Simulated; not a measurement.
Input (CCSD(T)/STO-3G):

Input:
```yaml
crystal:
  periodic: [false, false, false]
  atoms:
    - {symbol: C, position_ang: [-0.12186025, -1.69074357, 0.02215318]}
    - {symbol: C, position_ang: [0.54218933, -0.56026688, 0.01153545]}
    - {symbol: C, position_ang: [-0.07823455, 0.72517373, -0.01044128]}
    - {symbol: H, position_ang: [0.10845327, -2.74335182, 0.03814959]}
    - {symbol: H, position_ang: [1.63433789, -0.55645278, 0.01934692]}
    - {symbol: N, position_ang: [-0.54219405, 1.77926070, -0.02814008]}
basis:
  gaussian:
    orbitals: STO-3G
magnetization: {spin_polarized: true, initial_magnetization: 1}
correlation: {method: ccsd_t, electrons: outside_noble_gas}
```

Output:

```
Functional definition: HF
integrals: 0.00 GiB planned
301 factors; integrals over basis functions are off by at most 5.2e-5 eV
mean field: 0.05 GiB planned
mean field evaluation 1: about -4539.5200 eV, gradient 2.4e1 eV
mean field evaluation 2: about -4539.5760 eV, gradient 2.4e1 eV
mean field evaluation 4: about -4543.4105 eV, gradient 2.5e0 eV
mean field evaluation 8: about -4543.5392 eV, gradient 1.2e0 eV
mean field evaluation 16: about -4544.0437 eV, gradient 2.6e-6 eV
mean field evaluation 32: about -4543.9867 eV, gradient 1.1e-1 eV
mean field evaluation 64: about -4543.5007 eV, gradient 1.3e0 eV
mean field evaluation 96: about -4542.6452 eV, gradient 3.5e0 eV
mean field evaluation 128: about -4543.2918 eV, gradient 5.0e-1 eV
mean field evaluation 160: about -4539.5504 eV, gradient 1.1e0 eV
mean field evaluation 192: about -4537.4325 eV, gradient 4.0e-2 eV
mean field -4544.04365043 eV, -166.9905240900 hartree, gradient 1.1e-6 eV, S^2 1.404271; 7 other end points of the search recorded, 0 dependent functions left out
4 core orbitals not correlated
reference -4544.04365043 eV, -166.9905240900 hartree; 10, 9 occupied and 8, 9 virtual orbitals, 301 factors
second order -5.22095777 eV of doubles, -0.00000000 eV of singles
coupled cluster: 0.06 GiB planned
cycle   1  -5.79146164 eV  change   -5.7e-1 eV  update   1.1e-1
cycle   2  -6.60604054 eV  change   -8.1e-1 eV  update   7.4e-2
cycle   3  -6.99721637 eV  change   -3.9e-1 eV  update   4.3e-2
cycle   4  -7.07062138 eV  change   -7.3e-2 eV  update   2.2e-2
cycle   5  -7.09264009 eV  change   -2.2e-2 eV  update   1.1e-2
cycle   6  -7.11880989 eV  change   -2.6e-2 eV  update   6.7e-3
cycle   7  -7.12383670 eV  change   -5.0e-3 eV  update   2.9e-3
cycle   8  -7.12904292 eV  change   -5.2e-3 eV  update   1.5e-3
cycle   9  -7.13237470 eV  change   -3.3e-3 eV  update   8.6e-4
cycle  10  -7.13159015 eV  change    7.8e-4 eV  update   3.9e-4
cycle  11  -7.13158319 eV  change    7.0e-6 eV  update   1.8e-4
cycle  12  -7.13151452 eV  change    6.9e-5 eV  update   6.9e-5
cycle  13  -7.13152687 eV  change   -1.2e-5 eV  update   3.3e-5
cycle  14  -7.13156216 eV  change   -3.5e-5 eV  update   1.9e-5
cycle  15  -7.13155462 eV  change    7.5e-6 eV  update   1.1e-5
cycle  16  -7.13154127 eV  change    1.3e-5 eV  update   5.0e-6
cycle  17  -7.13153366 eV  change    7.6e-6 eV  update   2.0e-6
coupled cluster: 0.06 GiB planned
perturbative correction -0.11211331 eV, -0.0041200882 hartree
Total energy: -4551.28729741 eV, -167.2567232064 hartree
```

The determinant is spin-contaminated: <S^2> is 1.40 against 0.75 for a pure state.
